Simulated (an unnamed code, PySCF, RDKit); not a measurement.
Dimer: NH3 (SMILES N) (first 4 atoms) with NH3 (SMILES N); geometry from B3LYP-D3(BJ)/def2-TZVP, rigid monomers moved along the line of their centres of mass till H2···N5 is 2.57 Å.
(charge 0, multiplicity 1):
| atom | x (Å) | y (Å) | z (Å) |
|---|---|---|---|
| N | -0.2029 | -0.0362 | 0.2507 |
| H | 0.0198 | 0.1317 | 1.2308 |
| H | 0.6132 | -0.4550 | -0.1813 |
| H | -0.3397 | 0.8660 | -0.1911 |
| N | -0.0756 | 0.0807 | 3.8015 |
| H | -0.8982 | -0.5095 | 3.7446 |
| H | 0.6240 | -0.4208 | 4.3365 |
| H | -0.3287 | 0.9078 | 4.3298 |

Monomers are frozen at their geometry in the pair; levels with a basis set take the counterpoise correction. Rows marked so take none. RDKit's UFF carries no charges.

Rows in 3-21G carry no dispersion term and start afresh at each structure.

Codes used: unnamed code (Gaussian basis) for Hartree–Fock, density functionals and correlated methods; PySCF for 3-21G rows, the dispersion terms; RDKit for the force fields. Values without a source in brackets are computed.

Q: One of these levels gives -3.11 kcal/mol for the interaction energy. Name it.
A) PBE/def2-TZVPPD
B) PBE-D4/def2-TZVPPD
C) UFF
D) B3LYP/3-21G (no counterpoise)

A: B, PBE-D4/def2-TZVPPD. The others give 0.11 (UFF), -2.71 (PBE/def2-TZVPPD), -6.37 (B3LYP/3-21G (no counterpoise))

The unnamed code is an electronic-structure program.
